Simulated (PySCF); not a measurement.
Gas-phase reaction: C4H6 (cyclic) + 3 C2H2 (acetylene) = 2 C5H6 (cyclopentadiene)

Energies from PySCF (xtb for GFN2), thermal terms from the rigid-rotor harmonic-oscillator model, ideal gas at 1 bar. 'Table' is the NASA 1993 thermochemical table (part measured, part estimated). † marks an energy on the PBE0/def2-TZVP geometry and frequencies; other levels use their own. All species are closed-shell singlets. B3LYP is the form with VWN-RPA correlation. The harmonic model lacks anharmonicity and excited electronic states, which grow with temperature; levels with a mode under 35 cm⁻¹ are left out. The table's entry may be an old estimate for C4H6 (cyclic), C5H6 (cyclopentadiene) (not checked at source). Warning, point group unlike the PBE0 one: C5H6 (cyclopentadiene) (GFN2-xTB).

ΔH° and ΔS° at 298 K: table -573 kJ, -317 J/K; B3LYP/def2-TZVP† -566 kJ, -316 J/K; BLYP/def2-TZVP† -524 kJ, -316 J/K; GFN2-xTB -630 kJ, -308 J/K.

**Question.** With the heat capacities included, give log10 K at 800, 1400, 1800, 2000, 2500 K for each.

**Answer.** 
| T (K) | table | B3LYP/def2-TZVP† | BLYP/def2-TZVP† | GFN2-xTB |
|---|---|---|---|---|
| 800 | 20.3 | 19.9 | 17.2 | 24.5 |
| 1400 | 4.1 | 3.9 | 2.3 | 6.7 |
| 1800 | -0.6 | -0.8 | -2.0 | 1.5 |
| 2000 | -2.3 | -2.4 | -3.5 | -0.3 |
| 2500 | -5.2 | -5.3 | -6.2 | -3.5 |
Ten kJ in ΔG° is worth 0.65 decades in K at 800 K and 0.21 at 2500 K. Holding ΔH° and ΔS° at their 298 K values would give -4.6 (table), -4.7 (B3LYP/def2-TZVP†), -5.5 (BLYP/def2-TZVP†) at 2500 K.
